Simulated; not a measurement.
Input file:

```yaml
crystal:
  periodic: [false, false, false]
  atoms:
    - {symbol: Zr, position_ang: [0.000000, 0.000000, 0.000000]}
    - {symbol: Ge, position_ang: [0.000000, 0.000000, 2.459800]}
basis:
  gaussian: {orbitals: def2-SVP}
total_charge: 1
magnetization: {spin_polarized: false, initial_magnetization: 1}
correlation: {active_space: {ras: {orbitals: [12, 1, 41], electrons: 25, max_holes: 2, max_particles: 2}, fixed_orbitals: true}}
scf: {lower_state_search: full}
```

```sh
$ dft run in.yaml --threads 1 --pin off --events-out ev --progress --plain --max-ram 2393MiB
```

Log:

```
643 factors; integrals over basis functions are off by at most 4.0e-4 eV
mean field evaluation 1: about -57716.2430 eV, gradient 3.2e1 eV
mean field evaluation 2: about -57716.2748 eV, gradient 3.2e1 eV
mean field evaluation 4: about -57721.7655 eV, gradient 5.0e0 eV
mean field evaluation 8: about -57722.2432 eV, gradient 7.9e-1 eV
mean field evaluation 16: about -57722.2634 eV, gradient 4.1e-2 eV
mean field evaluation 32: about -57722.2635 eV, gradient 7.8e-5 eV
mean field evaluation 64: about -57722.2608 eV, gradient 1.8e-1 eV
mean field evaluation 96: about -57722.2060 eV, gradient 1.2e-3 eV
mean field evaluation 128: about -57721.9450 eV, gradient 5.9e-1 eV
mean field evaluation 160: about -57722.2757 eV, gradient 2.8e-2 eV
mean field evaluation 192: about -57722.2648 eV, gradient 4.1e-1 eV
mean field evaluation 224: about -57722.1830 eV, gradient 9.2e-1 eV
mean field evaluation 256: about -57721.6278 eV, gradient 5.0e0 eV
mean field evaluation 288: about -57722.2500 eV, gradient 7.5e-1 eV
mean field evaluation 320: about -57719.1481 eV, gradient 1.6e1 eV
mean field evaluation 352: about -57721.0889 eV, gradient 2.4e0 eV
mean field evaluation 384: about -57722.1993 eV, gradient 1.1e0 eV
mean field evaluation 416: about -57721.7205 eV, gradient 4.9e0 eV
mean field evaluation 448: about -57722.2635 eV, gradient 3.1e-5 eV
mean field evaluation 480: about -57721.4662 eV, gradient 3.1e-1 eV
mean field evaluation 512: about -57721.4723 eV, gradient 6.0e-1 eV
mean field evaluation 544: about -57721.9434 eV, gradient 7.1e0 eV
mean field evaluation 576: about -57721.4720 eV, gradient 3.7e-3 eV
mean field evaluation 608: about -57721.4720 eV, gradient 1.3e-2 eV
mean field evaluation 640: about -57721.4720 eV, gradient 1.4e-2 eV
mean field evaluation 672: about -57722.2014 eV, gradient 2.0e-1 eV
mean field evaluation 704: about -57701.4466 eV, gradient 6.9e1 eV
mean field evaluation 736: about -57721.4720 eV, gradient 3.0e-4 eV
mean field evaluation 768: about -57722.2037 eV, gradient 1.2e-3 eV
mean field -57722.27605922 eV, -2121.2545196122 hartree, gradient 3.8e-6 eV, S^2 0.750000; 32 other end points of the search recorded, 0 dependent functions left out
reference -57722.27605922 eV, -2121.2545196122 hartree; 22, 21 occupied and 41, 42 virtual orbitals, 643 factors
state -57731.95462130 eV, -2121.6102002084 hartree
Total energy: -57731.95462130 eV, -2121.6102002084 hartree
```

Natural occupations: 1.9965 1.9953 1.9952 1.9952 1.9951 1.9951 1.9864 1.9854 1.9847 1.9660 1.9473 1.9400 0.9870 0.0490 0.0303 0.0245 0.0121 0.0117 0.0114 0.0110 0.0099 0.0078 0.0068 0.0062.

Ran on 1 thread of Arm Neoverse V1, shared host: 1.8 min wall, 0.4 GiB peak host memory.
